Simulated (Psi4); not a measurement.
# AlH2ClF− (SMILES [F][AlH2-][Cl]) at CEPA(0)/heavy-aug-cc-pVDZ (Cholesky decomposition)

Aim: the energy change on altering one bond length of AlH2ClF− at CEPA(0)/heavy-aug-cc-pVDZ (Cholesky decomposition), from 2 runs. 

Program for the calculation: Psi4 1.11.

2 further runs of the same task are left out: 2 set aside as unsound or not needed.

### 1 Starting point

The species is AlH2ClF− (5 atoms), meant as a singlet with charge -1. As SMILES, `[F][AlH2-][Cl]`. The shape comes from GFN2-xTB, which is rough for such elements, and wasn't checked as a minimum.

Bond lengths: F1–Al2 1.693 Å, Al2–Cl3 2.112 Å, Al2–H4 1.585 Å, Al2–H5 1.585 Å. Angles: F1–Al2–Cl3 110.6°, F1–Al2–H4 109.3°, F1–Al2–H5 109.3°, Cl3–Al2–H4 107.1°, Cl3–Al2–H5 107.2°, H4–Al2–H5 113.5°.

### 2 A single-point energy at CEPA(0)/heavy-aug-cc-pVDZ (Cholesky decomposition)

Input file run_ase.py:

```python
import numpy as np
from ase.calculators.psi4 import Psi4
from ase import Atoms

atoms = Atoms(['F', 'Al', 'Cl', 'H', 'H'], positions=[
    [-1.193270, 0.114160, 1.228710],
    [-0.086940, 0.062310, -0.052380],
    [1.653880, -0.992940, 0.511330],
    [-0.732650, -0.721820, -1.269020],
    [0.358980, 1.538300, -0.418630],
])
calc = Psi4(atoms=atoms, method='cepa(0)', basis='heavy-aug-cc-pVDZ', memory='1600MB', num_threads=1, charge=-1, multiplicity=1, label='alclfh2')
calc.psi4.set_options({'scf_type': 'cd', 'freeze_core': True})
atoms.calc = calc

print(f'energy: {atoms.get_potential_energy():.6f} eV')
```

Run with:

```bash
$ python run_ase.py
```

alclfh2.dat:

```text
[...]
  Running in c1 symmetry.
[...]
  Nuclear repulsion =  136.186831918029270
[...]
  Multiplicity = 1
[...]
  Nalpha       = 21
  Nbeta        = 21
[...]
    Number of basis functions: 87
[...]
   @RHF iter   1:  -802.15795594420331   -9.50494e-01   4.77115e-03 DIIS/ADIIS
[...]
   @RHF iter  10:  -802.22930063641854   -1.96678e-11   7.08004e-09 DIIS
[...]
    Orbital Energies [Eh]
    ---------------------
    Doubly Occupied:
       1A   -104.615795     2A    -58.280503     3A    -26.054293
       4A    -10.345866     5A     -7.812803     6A     -7.810960
       7A     -7.810898     8A     -4.693044     9A     -3.009106
      10A     -3.007584    11A     -3.006730    12A     -1.330280
      13A     -0.882795    14A     -0.472683    15A     -0.415835
      16A     -0.415579    17A     -0.361619    18A     -0.286178
      19A     -0.281649    20A     -0.259564    21A     -0.208364
[...]
  @RHF Final Energy:  -802.22930063641854
   => Energetics <=
    Nuclear Repulsion Energy =            136.1868319180292701
    One-Electron Energy =               -1394.1080111139713154
    Two-Electron Energy =                 455.6918785595233885
    Total Energy =                       -802.2293006364185430
[...]
 Multipole Moments:
 ------------------------------------------------------------------------------------
     Multipole            Electronic (a.u.)      Nuclear  (a.u.)        Total (a.u.)
 ------------------------------------------------------------------------------------
 L = 1.  Multiply by 2.5417464519 to convert [e a0] to [Debye]
 Dipole X            :          0.7453017           -0.3016803            0.4436214
 Dipole Y            :         -1.5440801            1.1788608           -0.3652193
 Dipole Z            :          3.1463994           -2.7421453            0.4042541
 Magnitude           :                                                    0.7025714
[...]
      * SCS-MP2 total energy:                 -802.663419067735
[...]
      * MP2 total energy:                     -802.671453146993
[...]
```

On the terminal:

```text
energy: -21842.861220 eV
```

Run time: 13 s. Hardware: 1 thread of Intel Xeon 6975P-C (Granite Rapids), shared host; peak memory 0.73 GiB.

### 3 The distorted shape at the same level

Input file alclfh2.xyz:

```xyz
5
AlClFH2
F     -1.128710     0.192560     1.350353
Al    -0.022380     0.140710     0.069263
Cl     1.718440    -0.914540     0.632973
H     -0.732650    -0.721820    -1.269020
H      0.423540     1.616700    -0.296987
```

Input file calc.py:

```python
import psi4

psi4.set_memory('1600 MB')
psi4.set_num_threads(1)
psi4.set_output_file('output.dat', False)

with open('alclfh2.xyz') as f:
    atoms = ''.join(f.readlines()[2:])
geom = psi4.geometry('-1 1\n' + atoms + 'symmetry c1')

psi4.set_options({
    'basis': 'heavy-aug-cc-pVDZ',
    'scf_type': 'cd',
    'freeze_core': True,
})

energy_value, wavefunction = psi4.energy('cepa(0)', return_wfn=True)
print('E =', round(energy_value, 9))
for k, v in sorted(psi4.core.scalar_variables().items()):
    print(f'{k:45s} {v:18.10f}')
```

Run with:

```bash
$ python calc.py
```

output.dat:

```text
[...]
  Running in c1 symmetry.
[...]
  Nuclear repulsion =  135.586058516397344
[...]
  Multiplicity = 1
[...]
  Nalpha       = 21
  Nbeta        = 21
[...]
    Number of basis functions: 87
[...]
   @RHF iter   1:  -802.15681516676466   -9.84053e-01   4.76204e-03 DIIS/ADIIS
[...]
   @RHF iter  10:  -802.22762246701586   -1.76215e-11   6.95497e-09 DIIS
[...]
    Orbital Energies [Eh]
    ---------------------
    Doubly Occupied:
       1A   -104.619912     2A    -58.296118     3A    -26.059186
       4A    -10.349909     5A     -7.816858     6A     -7.814987
       7A     -7.814928     8A     -4.705542     9A     -3.021940
      10A     -3.020342    11A     -3.019193    12A     -1.334885
      13A     -0.886586    14A     -0.475982    15A     -0.420195
      16A     -0.419655    17A     -0.361821    18A     -0.288979
      19A     -0.282935    20A     -0.258351    21A     -0.202853
[...]
  @RHF Final Energy:  -802.22762246701586
   => Energetics <=
    Nuclear Repulsion Energy =            135.5860585163973440
    One-Electron Energy =               -1392.6850472968308168
    Two-Electron Energy =                 454.8713663134176386
    Total Energy =                       -802.2276224670158626
[...]
 Multipole Moments:
 ------------------------------------------------------------------------------------
     Multipole            Electronic (a.u.)      Nuclear  (a.u.)        Total (a.u.)
 ------------------------------------------------------------------------------------
 L = 1.  Multiply by 2.5417464519 to convert [e a0] to [Debye]
 Dipole X            :          0.9098393           -0.3629180            0.5469214
 Dipole Y            :         -1.3751146            1.1044953           -0.2706193
 Dipole Z            :          3.4132281           -2.8575285            0.5556996
 Magnitude           :                                                    0.8253241
[...]
      * SCS-MP2 total energy:                 -802.661590904036
[...]
      * MP2 total energy:                     -802.669601311615
[...]
```

The script printed:

```text
E = -802.708743335
CEPA(0) CORRELATION ENERGY                         -0.4811208685
CEPA(0) DOUBLES ENERGY                             -0.4811208693
CEPA(0) OPPOSITE-SPIN CORRELATION ENERGY           -0.3775593364
CEPA(0) SAME-SPIN CORRELATION ENERGY               -0.1035615328
CEPA(0) SINGLES ENERGY                              0.0000000000
CEPA(0) TOTAL ENERGY                             -802.7087433355
CURRENT CORRELATION ENERGY                         -0.4811208685
CURRENT ENERGY                                   -802.7087433355
CURRENT REFERENCE ENERGY                         -802.2276224670
DD SOLVATION ENERGY                                 0.0000000000
HF KINETIC ENERGY                                 802.2406895025
HF POTENTIAL ENERGY                             -1604.4683119696
HF TOTAL ENERGY                                  -802.2276224670
HF VIRIAL RATIO                                     1.9999837118
LCCSD CORRELATION ENERGY                           -0.4811208685
LCCSD DOUBLES ENERGY                               -0.4811208693
LCCSD OPPOSITE-SPIN CORRELATION ENERGY             -0.3775593364
LCCSD SAME-SPIN CORRELATION ENERGY                 -0.1035615328
LCCSD SINGLES ENERGY                                0.0000000000
LCCSD TOTAL ENERGY                               -802.7087433355
MP2 CORRELATION ENERGY                             -0.4419788446
MP2 DOUBLES ENERGY                                 -0.4419788446
MP2 OPPOSITE-SPIN CORRELATION ENERGY               -0.3307409486
MP2 SAME-SPIN CORRELATION ENERGY                   -0.1112378960
MP2 SINGLES ENERGY                                  0.0000000000
MP2 TOTAL ENERGY                                 -802.6696013116
NUCLEAR REPULSION ENERGY                          135.5860585164
ONE-ELECTRON ENERGY                             -1392.6850472968
PCM POLARIZATION ENERGY                             0.0000000000
PE ENERGY                                           0.0000000000
SCF ITERATION ENERGY                             -802.2276224670
SCF ITERATIONS                                     10.0000000000
SCF TOTAL ENERGY                                 -802.2276224670
TWO-ELECTRON ENERGY                               454.8713663134
```

It took 12 s on 1 thread of Intel Xeon 6975P-C (Granite Rapids), shared host; peak memory 0.71 GiB.

### 4 What came out

At CEPA(0)/heavy-aug-cc-pVDZ (Cholesky decomposition), 11 core orbitals frozen:

| quantity | value |
| --- | --- |
| first shape: total energy | -802.71035 Eh |
| first shape: HOMO energy (Hartree–Fock orbitals) | -5.67 eV |
| first shape: LUMO energy (Hartree–Fock orbitals) | 3.83 eV |
| first shape: HOMO–LUMO gap (to an unbound level, set by the basis) | 9.50 eV |
| first shape: correlation energy (11 core orbitals frozen) | -481.1 mEh |
| distorted shape: total energy | -802.70874 Eh |
| distorted shape: HOMO energy (Hartree–Fock orbitals) | -5.52 eV |
| distorted shape: LUMO energy (Hartree–Fock orbitals) | 3.83 eV |
| distorted shape: HOMO–LUMO gap (to an unbound level, set by the basis) | 9.35 eV |
| distorted shape: correlation energy (11 core orbitals frozen) | -481.1 mEh |
| energy change with the Al2–H4 bond stretched from 1.585 to 1.743 Å | 0.044 eV |

What this shows: With the Al2–H4 bond stretched from 1.585 to 1.743 Å the energy rises by 0.04 eV (4.2 kJ/mol). The first shape isn't relaxed at this level, so the change isn't measured from a minimum.
